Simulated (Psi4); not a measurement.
# CHCl3 (chloroform) at B2PLYP/6-311+G(d,p) (density fitting for correlation)

Aim: the energy change on altering one bond length of CHCl3 (chloroform) at B2PLYP/6-311+G** (density fitting for correlation), from 2 runs. 

The results are computed with Psi4 1.11.

2 further runs of the same task are left out: 2 set aside as unsound or not needed.

## Step 1: The molecule

The species is CHCl3 (5 atoms), meant as a singlet with charge 0. As SMILES, `ClC(Cl)Cl`. The shape is that of a PBE0-D4/def2-TZVP optimisation.

Bond lengths: Cl1–C2 1.759 Å, C2–Cl3 1.759 Å, C2–Cl4 1.759 Å, C2–H5 1.085 Å. Angles: Cl1–C2–Cl3 111.2°, Cl1–C2–Cl4 111.2°, Cl3–C2–Cl4 111.1°, Cl1–C2–H5 107.7°, Cl3–C2–H5 107.7°, Cl4–C2–H5 107.7°.

## Step 2: The energy at B2PLYP/6-311+G(d,p) (density fitting for correlation)

File job.in:

```
memory 2.2 GB

molecule {
  0 1
  Cl
  C 1 1.759017
  Cl 2 1.759099 1 111.15337
  Cl 2 1.759093 1 111.15318 3 124.3709
  H 2 1.084562 1 107.73859 4 117.81473
  symmetry c1
  no_reorient
  no_com
}

set globals {
  reference rks
  puream true
  e_convergence 1e-09
  d_convergence 1e-08
  scf_type pk
  dft_radial_points 99
  dft_spherical_points 590
  num_frozen_docc 16
}

e_tot = energy("b2plyp/6-311+G**")
print_variables()
```

Run with:

```bash
$ psi4 job.in job.out -n 1
```

job.out (excerpt; [...] marks lines left out):

```text
[...]
  Running in c1 symmetry.
[...]
  Nuclear repulsion =  264.654438416684400
[...]
  Multiplicity = 1
[...]
  Nalpha       = 29
  Nbeta        = 29
[...]
    Number of basis functions: 118
[...]
   @RKS iter   1: -1418.64192300125569    3.11795e-02   2.24269e-03 DIIS/ADIIS
[...]
   @RKS iter  10: -1418.66727492085602   -8.18545e-12   2.84142e-09 DIIS
[...]
    Orbital Energies [Eh]
    ---------------------
    Doubly Occupied:
       1A   -102.954841     2A   -102.954828     3A   -102.954828
       4A    -10.812016     5A     -9.950582     6A     -9.950571
       7A     -9.950548     8A     -7.592663     9A     -7.592650
      10A     -7.592648    11A     -7.584813    12A     -7.584800
      13A     -7.584799    14A     -7.584755    15A     -7.584742
      16A     -7.584741    17A     -1.084867    18A     -0.966881
      19A     -0.966865    20A     -0.753676    21A     -0.593682
      22A     -0.550265    23A     -0.550257    24A     -0.425078
      25A     -0.425075    26A     -0.394192    27A     -0.394184
      28A     -0.390369    29A     -0.375160
[...]
  @RKS Final Energy: -1418.66727492085602
   => Energetics <=
    Nuclear Repulsion Energy =            264.6544384166843997
    One-Electron Energy =               -2484.4903319459053819
    Two-Electron Energy =                 844.3227998176773781
    DFT Exchange-Correlation Energy =     -43.1541812093129025
    Empirical Dispersion Energy =           0.0000000000000000
    VV10 Nonlocal Energy =                  0.0000000000000000
    Total Energy =                      -1418.6672749208562436
[...]
 Multipole Moments:
 ------------------------------------------------------------------------------------
     Multipole            Electronic (a.u.)      Nuclear  (a.u.)        Total (a.u.)
 ------------------------------------------------------------------------------------
 L = 1.  Multiply by 2.5417464519 to convert [e a0] to [Debye]
 Dipole X            :          0.9735559           -1.3838614           -0.4103056
 Dipole Y            :         -0.5136042            0.7300744            0.2164701
 Dipole Z            :         -0.3521914            0.5003798            0.1481883
 Magnitude           :                                                    0.4870008
[...]
```

Wall time 11 s (1 thread of AMD EPYC 9R45 (Zen 5), shared host); peak memory 0.67 GiB.

## Step 3: The distorted shape, same level

File chcl3.xyz:

```xyz
5
CHCl3
Cl     0.314615     0.668174     2.510890
C      1.036195     0.361884     0.936200
Cl     2.219955    -0.936486     1.022080
Cl    -1.182490    -0.256800    -1.236530
H      1.556095     1.263124     0.630020
```

File run.py:

```python
import psi4

psi4.set_memory('2200 MB')
psi4.set_num_threads(1)
psi4.core.set_output_file('psi4.out', False)

with open('chcl3.xyz') as f:
    atoms = ''.join(f.readlines()[2:])
m = psi4.geometry('0 1\n' + atoms + 'symmetry c1')

options = {'basis': '6-311+G**', 'puream': True, 'e_convergence': 1e-09, 'd_convergence': 1e-08, 'scf_type': 'pk', 'dft_radial_points': 99, 'dft_spherical_points': 590, 'num_frozen_docc': 16}
psi4.set_options(options)

e = psi4.energy('b2plyp', molecule=m)
print('E =', round(e, 9))
```

Run with:

```bash
$ python run.py
```

psi4.out (excerpt; [...] marks lines left out):

```text
[...]
  Running in c1 symmetry.
[...]
  Nuclear repulsion =  218.107461433922623
[...]
  Multiplicity = 1
[...]
  Nalpha       = 29
  Nbeta        = 29
[...]
    Number of basis functions: 118
[...]
   @RKS iter   1: -1418.40116358543150   -3.19317e-01   3.44185e-03 DIIS/ADIIS
[...]
   @RKS iter  15: -1418.53313492706502   -2.18279e-11   6.03822e-09 DIIS
[...]
    Orbital Energies [Eh]
    ---------------------
    Doubly Occupied:
       1A   -103.014540     2A   -103.014524     3A   -102.886946
       4A    -10.864062     5A    -10.007916     6A    -10.007890
       7A     -9.877569     8A     -7.649850     9A     -7.649833
      10A     -7.642918    11A     -7.642901    12A     -7.641557
      13A     -7.641541    14A     -7.519264    15A     -7.512362
      16A     -7.512354    17A     -1.096318    18A     -1.011190
      19A     -0.850538    20A     -0.796902    21A     -0.612007
      22A     -0.576127    23A     -0.516048    24A     -0.448566
      25A     -0.447316    26A     -0.430622    27A     -0.333565
      28A     -0.333471    29A     -0.324084
[...]
  @RKS Final Energy: -1418.53313492706502
   => Energetics <=
    Nuclear Repulsion Energy =            218.1074614339226230
    One-Electron Energy =               -2390.8412446944230396
    Two-Electron Energy =                 797.2523330382995255
    DFT Exchange-Correlation Energy =     -43.0516847048640798
    Empirical Dispersion Energy =           0.0000000000000000
    VV10 Nonlocal Energy =                  0.0000000000000000
    Total Energy =                      -1418.5331349270647934
[...]
 Multipole Moments:
 ------------------------------------------------------------------------------------
     Multipole            Electronic (a.u.)      Nuclear  (a.u.)        Total (a.u.)
 ------------------------------------------------------------------------------------
 L = 1.  Multiply by 2.5417464519 to convert [e a0] to [Debye]
 Dipole X            :          0.5856733            1.1611506            1.7468240
 Dipole Y            :         -0.8762063            1.4693044            0.5930981
 Dipole Z            :          1.6942887           -0.0976573            1.5966314
 Magnitude           :                                                    2.4397523
[...]
```

The script printed:

```text
E = -1418.739731582
```

Run time: 13 s. Hardware: 1 thread of AMD EPYC 9R45 (Zen 5), shared host; peak memory 0.68 GiB.

## Step 4: What came out

Level: B2PLYP/6-311+G** (density fitting for correlation), 16 core orbitals frozen.

```
                                                          quantity           value
                                         first shape: total energy  -1418.85536 Eh
                    first shape: HOMO energy (SCF part's orbitals)       -10.21 eV
                    first shape: LUMO energy (SCF part's orbitals)         0.34 eV
                  first shape: HOMO–LUMO gap (SCF part's orbitals)        10.55 eV
                                     distorted shape: total energy  -1418.73973 Eh
                distorted shape: HOMO energy (SCF part's orbitals)        -8.82 eV
                distorted shape: LUMO energy (SCF part's orbitals)        -4.81 eV
              distorted shape: HOMO–LUMO gap (SCF part's orbitals)         4.01 eV
energy change with the C2–Cl4 bond stretched from 1.759 to 3.166 Å        3.146 eV
```

**Reading.** With the C2–Cl4 bond stretched from 1.759 to 3.166 Å the energy rises by 3.15 eV (73 kcal/mol). The first shape isn't relaxed at this level, so the change isn't measured from a minimum. A restricted reference can't describe the breaking bond well at this length.
